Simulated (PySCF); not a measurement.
PySCF input (M06-2X/def2-TZVPD):

```python
from pyscf import gto, scf, dft

mol = gto.M(
    atom='''
    O     0.01382699   -0.00208751    0.60715025
    C    -0.02150103    0.16263942   -0.61155375
    H     0.01839031   -0.95913641   -1.18787951
    ''',
    basis='def2-tzvpd',
    charge=-1,
    spin=0,
    verbose=4,
)

mf = dft.RKS(mol, xc='m062x').density_fit(auxbasis='def2-universal-jkfit')
mf.grids.level = 4
mf.conv_tol = 1e-9
mf.max_cycle = 100
mf.max_memory = 1500
mf.kernel()
if not mf.converged:
    mf = mf.newton()
    mf.kernel(mf.make_rdm1())
mf.analyze()
```

End of the output:

```
Extra cycle  E= -113.856845767539  delta_E= -5.68e-12  |g|= 3.73e-06  |ddm|= 4.82e-05
converged SCF energy = -113.856845767539
**** SCF Summaries ****
Total Energy =                        -113.856845767538900
Nuclear Repulsion Energy =              25.243288073038240
One-electron Energy =                 -209.225454526946749
Two-electron Energy =                   70.125320686369605
Two-electron Coulomb Energy =           84.553891148739027
DFT Exchange-Correlation Energy =      -14.428570462369420
HOMO-LUMO gap [eV] =                     4.346184664290552
**** MO energy ****
MO #1   energy= -19.3761847347534  occ= 2
MO #2   energy= -10.343315901014   occ= 2
MO #3   energy= -0.902340849996126 occ= 2
MO #4   energy= -0.378834458806693 occ= 2
MO #5   energy= -0.256049209246225 occ= 2
MO #6   energy= -0.200932555474757 occ= 2
MO #7   energy= -0.182326649451391 occ= 2
MO #8   energy= 0.0245535707209896 occ= 2
MO #9   energy= 0.184272912510348  occ= 0
MO #10  energy= 0.222482938633984  occ= 0
MO #11  energy= 0.227140271689439  occ= 0
MO #12  energy= 0.235410089306378  occ= 0
MO #13  energy= 0.267147549526655  occ= 0
MO #14  energy= 0.307224595570189  occ= 0
MO #15  energy= 0.323306106806707  occ= 0
MO #16  energy= 0.401629445252556  occ= 0
MO #17  energy= 0.412648087282147  occ= 0
MO #18  energy= 0.452045301842249  occ= 0
MO #19  energy= 0.458027389169763  occ= 0
MO #20  energy= 0.468300148857324  occ= 0
MO #21  energy= 0.492814474351754  occ= 0
MO #22  energy= 0.515208247672064  occ= 0
MO #23  energy= 0.546579959262512  occ= 0
MO #24  energy= 0.580003305708398  occ= 0
MO #25  energy= 0.583398157383973  occ= 0
MO #26  energy= 0.596730284777095  occ= 0
MO #27  energy= 0.639647532761877  occ= 0
MO #28  energy= 0.700865511673972  occ= 0
MO #29  energy= 0.702614023234678  occ= 0
MO #30  energy= 0.733961595747306  occ= 0
MO #31  energy= 0.750437501483038  occ= 0
MO #32  energy= 0.769269178771194  occ= 0
MO #33  energy= 0.894853544449884  occ= 0
MO #34  energy= 0.957522687249458  occ= 0
MO #35  energy= 1.03669327758227   occ= 0
MO #36  energy= 1.0834005879961    occ= 0
MO #37  energy= 1.10610590216324   occ= 0
MO #38  energy= 1.11579203912364   occ= 0
MO #39  energy= 1.21425358764811   occ= 0
MO #40  energy= 1.28554653712616   occ= 0
MO #41  energy= 1.29632712431005   occ= 0
MO #42  energy= 1.33510101734944   occ= 0
MO #43  energy= 1.51290816962039   occ= 0
MO #44  energy= 1.81899920478637   occ= 0
MO #45  energy= 1.83491294798849   occ= 0
MO #46  energy= 1.97072288902976   occ= 0
MO #47  energy= 1.99899148484608   occ= 0
MO #48  energy= 2.02943149343643   occ= 0
MO #49  energy= 2.08869191803601   occ= 0
MO #50  energy= 2.16609863050246   occ= 0
MO #51  energy= 2.22847887218498   occ= 0
MO #52  energy= 2.24550413007341   occ= 0
MO #53  energy= 2.4147118768253    occ= 0
MO #54  energy= 2.52687920829134   occ= 0
MO #55  energy= 2.58624772521314   occ= 0
MO #56  energy= 2.89563445827607   occ= 0
MO #57  energy= 3.05008165853488   occ= 0
MO #58  energy= 3.0817087733904    occ= 0
MO #59  energy= 3.10196268198971   occ= 0
MO #60  energy= 3.25134701536176   occ= 0
MO #61  energy= 3.31035384170135   occ= 0
MO #62  energy= 3.32222405316786   occ= 0
MO #63  energy= 3.38263598562109   occ= 0
MO #64  energy= 3.42300785399393   occ= 0
MO #65  energy= 3.44710527277912   occ= 0
MO #66  energy= 3.487186603231     occ= 0
MO #67  energy= 3.59306441768207   occ= 0
MO #68  energy= 3.85679653370354   occ= 0
MO #69  energy= 3.87625004303166   occ= 0
MO #70  energy= 4.0670656998181    occ= 0
MO #71  energy= 4.31134756697923   occ= 0
MO #72  energy= 4.72000763430379   occ= 0
MO #73  energy= 5.4377053374227    occ= 0
MO #74  energy= 5.44730046086108   occ= 0
MO #75  energy= 5.71886050149297   occ= 0
MO #76  energy= 5.75331781354739   occ= 0
MO #77  energy= 6.28698888913961   occ= 0
MO #78  energy= 6.33699531874079   occ= 0
MO #79  energy= 6.53400486914618   occ= 0
MO #80  energy= 6.69567554116945   occ= 0
MO #81  energy= 6.71391845783337   occ= 0
MO #82  energy= 7.01445944267176   occ= 0
MO #83  energy= 7.06605342086054   occ= 0
MO #84  energy= 7.36575525245081   occ= 0
MO #85  energy= 22.6282537327324   occ= 0
MO #86  energy= 44.1825771686582   occ= 0
 ** Mulliken pop on meta-lowdin orthogonal AOs  **
 ** Mulliken pop  **
pop of  0 O 1s            1.99998
pop of  0 O 2s            1.69025
pop of  0 O 3s            0.01417
pop of  0 O 4s            0.00357
pop of  0 O 5s            0.00335
pop of  0 O 6s            0.00151
pop of  0 O 2px           1.41653
pop of  0 O 2py           1.84759
pop of  0 O 2pz           1.52777
pop of  0 O 3px           0.00110
pop of  0 O 3py           0.00213
pop of  0 O 3pz           0.00142
pop of  0 O 4px           0.00004
pop of  0 O 4py           0.00861
pop of  0 O 4pz           0.00075
pop of  0 O 5px           0.00002
pop of  0 O 5py           0.00556
pop of  0 O 5pz           0.00075
pop of  0 O 3dxy          0.00001
pop of  0 O 3dyz          0.00182
pop of  0 O 3dz^2         0.00935
pop of  0 O 3dxz          0.00268
pop of  0 O 3dx2-y2       0.00012
pop of  0 O 4dxy          0.00002
pop of  0 O 4dyz          0.00113
pop of  0 O 4dz^2         0.00147
pop of  0 O 4dxz          0.00000
pop of  0 O 4dx2-y2       0.00012
pop of  0 O 5dxy          0.00004
pop of  0 O 5dyz          0.00419
pop of  0 O 5dz^2         0.00016
pop of  0 O 5dxz          0.00034
pop of  0 O 5dx2-y2       0.00010
pop of  0 O 4f-3          0.00001
pop of  0 O 4f-2          0.00000
pop of  0 O 4f-1          0.00034
pop of  0 O 4f+0          0.00081
pop of  0 O 4f+1          0.00015
pop of  0 O 4f+2          0.00002
pop of  0 O 4f+3          0.00001
pop of  1 C 1s            1.99995
pop of  1 C 2s            1.47685
pop of  1 C 3s            0.03572
pop of  1 C 4s            0.00173
pop of  1 C 5s            0.00064
pop of  1 C 6s            0.00036
pop of  1 C 2px           0.57600
pop of  1 C 2py           1.17788
pop of  1 C 2pz           0.93094
pop of  1 C 3px           0.00006
pop of  1 C 3py           0.01762
pop of  1 C 3pz           0.01176
pop of  1 C 4px           0.00016
pop of  1 C 4py           0.00730
pop of  1 C 4pz           0.00140
pop of  1 C 3dxy          0.00076
pop of  1 C 3dyz          0.00801
pop of  1 C 3dz^2         0.00457
pop of  1 C 3dxz          0.00494
pop of  1 C 3dx2-y2       0.00223
pop of  1 C 4dxy          0.00002
pop of  1 C 4dyz          0.00643
pop of  1 C 4dz^2         0.00032
pop of  1 C 4dxz          0.00001
pop of  1 C 4dx2-y2       0.00028
pop of  1 C 5dxy          0.00000
pop of  1 C 5dyz          0.01430
pop of  1 C 5dz^2         0.00018
pop of  1 C 5dxz          0.00003
pop of  1 C 5dx2-y2       0.00106
pop of  1 C 4f-3          0.00009
pop of  1 C 4f-2          0.00000
pop of  1 C 4f-1          0.00021
pop of  1 C 4f+0          0.00077
pop of  1 C 4f+1          0.00008
pop of  1 C 4f+2          0.00012
pop of  1 C 4f+3          0.00000
pop of  2 H 1s            1.12138
pop of  2 H 2s            0.00381
pop of  2 H 3s            0.00248
pop of  2 H 2px           0.00004
pop of  2 H 2py           0.00955
pop of  2 H 2pz           0.00195
pop of  2 H 3px           0.00004
pop of  2 H 3py           0.02619
pop of  2 H 3pz           0.00376
 ** Mulliken atomic charges  **
charge of    0O =     -0.54798
charge of    1C =     -0.28283
charge of    2H =     -0.16919

WARN: System has nonzero charge -1; the dipole moment is origin-dependent.
Location of origin: [0. 0. 0.]

Dipole moment(X, Y, Z, Debye):  0.06581, -0.61006,  1.63735
```
